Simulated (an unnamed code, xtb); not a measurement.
## Two structures of C2FO2−

We compare X, a singlet given by its coordinates, with Y, a singlet given by its coordinates. Both are isolated ions in the gas phase, relaxed with PBE0-D3(BJ)/def2-SVPD.

X (Å):

```yaml
atoms:
  - { symbol: C, position_ang: [1.0716, 0.9391, -0.8990] }
  - { symbol: C, position_ang: [0.8004, -0.0018, -1.9809] }
  - { symbol: F, position_ang: [-0.5624, 0.0774, -2.2453] }
  - { symbol: O, position_ang: [1.3459, 2.0888, -0.6064] }
  - { symbol: O, position_ang: [0.9024, -0.1435, -0.2203] }
```

Close contacts (Å): C1–C2 1.46, C1–O4 1.22, C1–O5 1.29, C2–F3 1.39, C2–O5 1.77.

Y (Å):

```yaml
atoms:
  - { symbol: C, position_ang: [0.7781, 1.3503, -0.3846] }
  - { symbol: C, position_ang: [1.5674, 0.2969, -1.0096] }
  - { symbol: F, position_ang: [2.7171, 0.0484, -0.2139] }
  - { symbol: O, position_ang: [-0.2585, 1.3097, 0.2558] }
  - { symbol: O, position_ang: [1.6270, -0.0528, -2.1713] }
```

Close contacts (Å): C1–C2 1.46, C1–O4 1.22, C2–F3 1.42, C2–O5 1.21.

Question: Estimate E(Y) − E(X) at the level CCSD(T)/def2-SVPD + ΔMP2/def2-TZVPPD.

Answer: Calculated at CCSD(T)/def2-SVPD + ΔMP2/def2-TZVPPD: E(Y) − E(X) = −0.756 eV, so structure Y lies lower.

How the difference moves with the method:

```csv
level,geometry,E(Y) − E(X) (eV),departure from the last row (eV),"job, with rough time for the two"
PBE0-D3(BJ)/def2-SVPD,PBE0-D3(BJ)/def2-SVPD,−0.837,−0.082,"optimisation, 38 s"
HF/def2-SVPD,PBE0-D3(BJ)/def2-SVPD,−0.825,−0.069,part of the CCSD(T) run
MP2/def2-SVPD,PBE0-D3(BJ)/def2-SVPD,−0.826,−0.070,part of the CCSD(T) run
CCSD(T)/def2-SVPD,PBE0-D3(BJ)/def2-SVPD,−0.852,−0.096,single point
CCSD(T)/def2-SVPD + ΔMP2/def2-TZVPPD,PBE0-D3(BJ)/def2-SVPD,−0.756,,"single point, 33 s"
```

The levels shown agree on the order. The largest departure from CCSD(T)/def2-SVPD + ΔMP2/def2-TZVPPD is that of CCSD(T)/def2-SVPD, 0.096 eV. Levels run at GFN2-xTB geometries aren't shown. The last row adds to CCSD(T) the change of the MP2 difference between the two basis sets, here +0.096 eV.

With harmonic frequencies from PBE0-D3(BJ)/def2-SVPD (ideal gas, rigid rotor, one conformer each, 298.15 K, 1 atm): the zero-point term adds −0.010 eV; ΔH is −0.762 and ΔG −0.771 eV.

The T1 diagnostic of structures X and Y is large, so the coupled-cluster value is less sure. The correlated steps freeze 5 core orbitals. Programs: unnamed code; the last row on 2 threads of Arm Neoverse V1 on a shared host.
